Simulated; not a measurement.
Born–Oppenheimer molecular dynamics of H$_{8}$N$_{2}$Si (11 atoms, charge 0, multiplicity 1). It starts from a rough guess of a transition structure, not a stationary point.

Computed with UKS BHLYP/STO-3G.

```json
{
  "ensemble": "NVE (velocity Verlet)",
  "time step": "0.5 fs",
  "steps asked": "150",
  "starting velocities drawn for": "100 K",
  "seed": "879369"
}
```

Frames 2.5 fs apart, positions in Å, forces in eV/Å.

Velocities at 10.0 fs (Å/ps):

```
Si 5.30 -1.79 -12.47
H 15.41 89.74 44.85
H -21.40 -30.57 8.39
H 21.03 36.33 8.54
N -2.89 3.77 -2.27
H -9.91 70.22 46.03
N -8.55 -9.01 16.56
H 0.77 -4.98 13.26
H 14.22 10.35 6.79
H -18.22 -20.54 7.61
H 9.40 -27.87 13.47
```

```xyz
11
Properties=species:S:1:pos:R:3:forces:R:3 time_fs=10.0 energy_less_start_eV=-1.699 T=1558
Si -0.545 -0.386 0.179 0.15 -0.51 -3.32
H -0.176 1.867 0.447 0.39 0.33 -0.68
H -0.746 -1.733 -0.238 -0.16 -0.40 -0.05
H -1.890 0.109 0.503 1.03 0.15 -0.21
N 0.621 -0.584 1.413 -0.03 0.44 -0.26
H 0.017 1.573 -0.246 -0.02 1.77 1.36
N 0.215 0.499 -1.407 -0.22 -1.30 3.39
H 0.689 -1.492 1.869 0.01 -0.27 0.04
H 0.925 0.154 2.041 -0.01 0.37 0.14
H -0.281 0.426 -2.284 -1.81 -0.29 -1.00
H 1.106 0.057 -1.686 0.66 -0.29 0.59
11
Properties=species:S:1:pos:R:3:forces:R:3 time_fs=12.5 energy_less_start_eV=-2.480 T=2230
Si -0.532 -0.392 0.145 -0.12 -1.67 -2.24
H -0.128 2.100 0.540 -0.07 0.79 0.73
H -0.802 -1.805 -0.215 0.07 1.08 0.24
H -1.808 0.203 0.517 0.62 0.04 -0.29
N 0.614 -0.574 1.408 0.74 0.07 1.17
H -0.006 1.794 -0.096 0.34 0.34 -0.46
N 0.194 0.474 -1.360 0.37 -1.58 0.08
H 0.689 -1.496 1.895 -0.16 0.93 -0.65
H 0.954 0.178 2.049 -0.57 -0.61 -0.87
H -0.364 0.367 -2.271 0.20 -0.12 1.56
H 1.123 -0.009 -1.631 -1.42 0.71 0.73
11
Properties=species:S:1:pos:R:3:forces:R:3 time_fs=15.0 energy_less_start_eV=-2.964 T=2644
Si -0.519 -0.401 0.106 0.15 -1.63 0.22
H -0.081 2.377 0.668 -0.01 0.36 0.24
H -0.855 -1.819 -0.180 0.12 1.18 0.07
H -1.692 0.300 0.514 -0.28 0.11 -0.19
N 0.610 -0.564 1.407 0.01 0.02 -0.68
H -0.013 2.039 0.036 0.18 0.08 -0.21
N 0.174 0.442 -1.312 -0.74 -0.59 -0.37
H 0.681 -1.458 1.888 -0.03 -0.27 -0.01
H 0.953 0.177 2.015 -0.15 0.41 -0.10
H -0.442 0.301 -2.180 0.91 0.11 1.30
H 1.073 -0.040 -1.537 -0.15 0.22 -0.26
11
Properties=species:S:1:pos:R:3:forces:R:3 time_fs=17.5 energy_less_start_eV=-2.796 T=2502
Si -0.506 -0.413 0.068 -0.28 -0.36 3.89
H -0.035 2.672 0.807 0.06 -0.58 -1.18
H -0.902 -1.770 -0.142 -0.18 -0.14 -0.33
H -1.590 0.402 0.500 -0.66 -0.13 -0.18
N 0.607 -0.553 1.403 -0.56 -0.18 -2.09
H -0.008 2.294 0.159 0.03 0.71 1.13
N 0.152 0.407 -1.265 0.29 1.06 0.91
H 0.671 -1.433 1.881 0.12 -0.88 0.52
H 0.943 0.198 1.974 0.15 0.95 0.45
H -0.478 0.240 -2.029 -0.63 0.00 -1.92
H 1.019 -0.060 -1.459 1.65 -0.44 -1.21
11
Properties=species:S:1:pos:R:3:forces:R:3 time_fs=20.0 energy_less_start_eV=-2.323 T=2095
Si -0.493 -0.426 0.038 -1.90 0.08 7.74
H 0.013 2.950 0.902 0.04 1.01 1.49
H -0.960 -1.728 -0.122 -0.47 -1.18 -0.50
H -1.524 0.494 0.474 -0.46 -0.72 -0.28
N 0.601 -0.543 1.392 0.22 -0.53 -0.45
H 0.000 2.575 0.324 0.00 -0.99 -1.51
N 0.131 0.377 -1.216 3.11 1.07 -3.63
H 0.667 -1.446 1.897 0.08 0.87 -0.17
H 0.936 0.263 1.952 -0.45 -0.72 -0.46
H -0.537 0.181 -1.969 0.30 0.43 -1.36
H 1.039 -0.095 -1.446 -0.46 0.69 -0.86
11
Properties=species:S:1:pos:R:3:forces:R:3 time_fs=22.5 energy_less_start_eV=-1.907 T=1739
Si -0.485 -0.439 0.024 -3.85 -1.67 9.58
H 0.063 3.262 1.046 -0.10 -0.79 -1.12
H -1.042 -1.747 -0.131 0.03 -0.24 -0.31
H -1.487 0.544 0.432 -0.40 -1.03 -0.17
N 0.596 -0.536 1.378 0.24 -0.62 -0.47
H 0.009 2.824 0.438 0.11 0.78 1.11
N 0.123 0.351 -1.183 3.42 1.51 -8.69
H 0.669 -1.419 1.908 0.10 0.72 -0.08
H 0.907 0.295 1.908 -0.33 -0.65 -0.27
H -0.577 0.148 -1.985 1.79 1.06 0.74
H 1.042 -0.095 -1.485 -1.02 0.93 -0.32
11
Properties=species:S:1:pos:R:3:forces:R:3 time_fs=25.0 energy_less_start_eV=-2.100 T=1903
Si -0.484 -0.456 0.030 -4.18 -2.46 7.66
H 0.108 3.544 1.148 0.04 0.22 0.27
H -1.121 -1.779 -0.158 0.71 0.81 -0.03
H -1.476 0.536 0.382 -0.67 -0.77 0.16
N 0.591 -0.531 1.361 -0.14 -0.69 -1.56
H 0.022 3.102 0.593 -0.04 -0.24 -0.28
N 0.130 0.333 -1.185 2.47 2.18 -6.74
H 0.676 -1.357 1.919 0.18 -0.85 0.73
H 0.861 0.297 1.852 0.26 0.93 0.61
H -0.525 0.175 -1.973 0.12 0.91 -0.38
H 0.999 -0.045 -1.546 1.24 -0.06 -0.44
11
Properties=species:S:1:pos:R:3:forces:R:3 time_fs=27.5 energy_less_start_eV=-2.539 T=2279
Si -0.493 -0.477 0.052 -3.15 -1.29 3.05
H 0.157 3.837 1.260 0.08 0.29 0.32
H -1.161 -1.770 -0.187 0.81 0.56 0.16
H -1.505 0.484 0.340 -0.84 -0.25 0.40
N 0.587 -0.529 1.339 0.98 -0.52 0.90
H 0.033 3.369 0.737 -0.07 -0.30 -0.33
N 0.147 0.322 -1.215 2.77 1.24 -2.66
H 0.693 -1.331 1.963 -0.04 0.02 -0.08
H 0.825 0.339 1.824 -0.01 -0.06 -0.03
H -0.471 0.255 -1.990 -1.72 0.59 -1.83
H 1.017 0.006 -1.630 1.19 -0.28 0.11
11
Properties=species:S:1:pos:R:3:forces:R:3 time_fs=30.0 energy_less_start_eV=-2.779 T=2487
Si -0.508 -0.501 0.081 -2.11 1.03 -1.23
H 0.207 4.141 1.387 -0.31 -0.97 -0.97
H -1.155 -1.733 -0.208 0.32 -0.79 0.13
H -1.580 0.414 0.321 -0.38 -0.08 0.39
N 0.587 -0.529 1.321 1.91 -0.09 3.00
H 0.042 3.625 0.867 0.31 0.97 0.97
N 0.176 0.318 -1.259 0.84 0.20 -3.23
H 0.707 -1.306 2.004 -0.22 0.65 -0.79
H 0.790 0.379 1.796 -0.12 -0.97 -0.50
H -0.492 0.370 -2.086 0.76 0.10 1.25
H 1.095 0.042 -1.706 -1.00 -0.05 0.99
11
Properties=species:S:1:pos:R:3:forces:R:3 time_fs=32.5 energy_less_start_eV=-2.682 T=2404
Si -0.528 -0.524 0.108 -1.31 2.67 -3.99
H 0.247 4.409 1.477 0.48 1.29 1.16
H -1.129 -1.740 -0.221 0.08 -1.48 0.07
H -1.677 0.338 0.325 0.38 -0.17 0.29
N 0.595 -0.530 1.314 1.30 0.04 1.38
H 0.063 3.916 1.033 -0.48 -1.29 -1.17
N 0.208 0.314 -1.315 -1.74 0.01 -0.37
H 0.711 -1.254 2.007 -0.01 -0.69 0.35
H 0.752 0.373 1.745 0.37 0.49 0.31
H -0.479 0.490 -2.125 1.36 -0.46 1.58
H 1.128 0.073 -1.730 -0.44 -0.40 0.40
11
Properties=species:S:1:pos:R:3:forces:R:3 time_fs=35.0 energy_less_start_eV=-2.471 T=2223
Si -0.550 -0.540 0.126 -0.73 1.80 -5.57
H 0.302 4.720 1.605 -0.42 -0.99 -0.78
H -1.095 -1.825 -0.229 0.54 -0.26 0.35
H -1.754 0.253 0.346 0.64 -0.06 0.20
N 0.608 -0.530 1.313 0.84 0.13 0.70
H 0.067 4.164 1.161 0.42 0.99 0.78
N 0.233 0.310 -1.371 -1.83 -1.21 5.01
H 0.713 -1.235 2.026 -0.01 -0.69 0.53
H 0.733 0.390 1.710 0.54 0.64 0.59
H -0.400 0.590 -2.087 -0.97 0.33 -1.43
H 1.141 0.080 -1.732 0.98 -0.68 -0.38
11
Properties=species:S:1:pos:R:3:forces:R:3 time_fs=37.5 energy_less_start_eV=-2.285 T=2062
Si -0.574 -0.553 0.132 0.59 0.25 -5.74
H 0.341 4.994 1.705 0.10 0.21 0.15
H -1.030 -1.926 -0.216 0.69 0.98 0.54
H -1.796 0.165 0.379 0.25 0.29 0.12
N 0.625 -0.530 1.317 0.77 0.63 1.73
H 0.088 4.449 1.317 -0.10 -0.21 -0.15
N 0.251 0.301 -1.409 -1.57 -1.57 4.50
H 0.714 -1.249 2.070 -0.25 0.73 -0.67
H 0.745 0.435 1.705 0.29 -1.09 0.07
H -0.361 0.704 -2.112 -0.15 -0.03 -0.62
H 1.193 0.051 -1.749 -0.61 -0.19 0.06
```

Of the whole run (75 fs, mean temperature of the second half 2145 K): The conserved energy stayed within 0.48 meV per atom of its start (net change -0.21 meV per atom), so the integration is sound. The system heated up, since it started high on the potential surface and ran downhill. A run of 0.075 ps of so small a system gives no equilibrium averages. The orbitals stay closed-shell, which can raise the energy where a bond breaks towards radicals; this wasn't checked here. Limits of this set-up: minimal basis.

Run time: 4.9 min on 1 thread of Arm Neoverse V1, on a shared host, peak memory 0.1 GiB.
